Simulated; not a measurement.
Abridged output of a molecular run:

```
Functional definition: HF
701 factors; integrals over basis functions are off by at most 1.2e-3 eV
mean field evaluation 1: about -13930.2758 eV, gradient 2.0e1 eV
mean field evaluation 2: about -13930.2830 eV, gradient 2.0e1 eV
mean field evaluation 4: about -13931.7664 eV, gradient 3.7e0 eV
mean field evaluation 8: about -13931.8241 eV, gradient 1.8e-3 eV
mean field -13931.82408704 eV, -511.9850918691 hartree, gradient 3.4e-6 eV, S^2 0.000000; 0 other end points of the search recorded, 0 dependent functions left out; unrestricted orbitals would lower it
8 core orbitals not correlated: weight in the atoms' cores, before any rotation towards them, 1.000 or more for the frozen orbitals, at most 0.000 for the correlated occupied ones
reference -13931.82408704 eV, -511.9850918691 hartree; 10, 10 occupied and 52, 52 virtual orbitals, 701 factors
second order -13.79114361 eV of doubles, -0.00000000 eV of singles
cycle   1  -13.93439092 eV  change   -1.4e-1 eV  update   1.2e-1
cycle   2  -14.41533145 eV  change   -4.8e-1 eV  update   4.5e-2
cycle   3  -14.57451799 eV  change   -1.6e-1 eV  update   2.5e-2
cycle   4  -14.57546557 eV  change   -9.5e-4 eV  update   8.0e-3
cycle   5  -14.57828953 eV  change   -2.8e-3 eV  update   4.3e-3
cycle   6  -14.57855964 eV  change   -2.7e-4 eV  update   1.3e-3
cycle   7  -14.57835445 eV  change    2.1e-4 eV  update   7.4e-4
cycle   8  -14.57848325 eV  change   -1.3e-4 eV  update   2.3e-4
cycle   9  -14.57857924 eV  change   -9.6e-5 eV  update   8.8e-5
cycle  10  -14.57854557 eV  change    3.4e-5 eV  update   3.1e-5
cycle  11  -14.57854995 eV  change   -4.4e-6 eV  update   1.3e-5
perturbative correction -0.73435583 eV, -0.0269870788 hartree
Total energy: -13947.13699281 eV, -512.5478307768 hartree
```

Its atoms:

Cartesian coordinates in Å:
```
C 0.702 -0.194 -0.889
C -0.100 0.027 0.127
C -0.874 0.241 1.108
S -1.829 0.505 2.318
H 0.492 0.204 -1.880
H 1.610 -0.784 -0.783
```

Q: Which basis set was used?
A. def2-SVP
B. def2-TZVPP
C. def2-SVPD
D. def2-QZVPP

A: A. It gives 70 functions.

Q: Write the keys of the input that set method, charge and spin (a neutral closed shell needs none for the last two).

A: 
```yaml
correlation: {method: ccsd_t}
```

Wall times of runs on this molecule (6 atoms): CCSD(T)/def2-SVP single point, 1.5 s; CCSD(T)/def2-TZVPP single point, 24 s. They ran on 2 threads of Arm Neoverse V1. The hosts were shared, so the times are rough. The program was a development build.
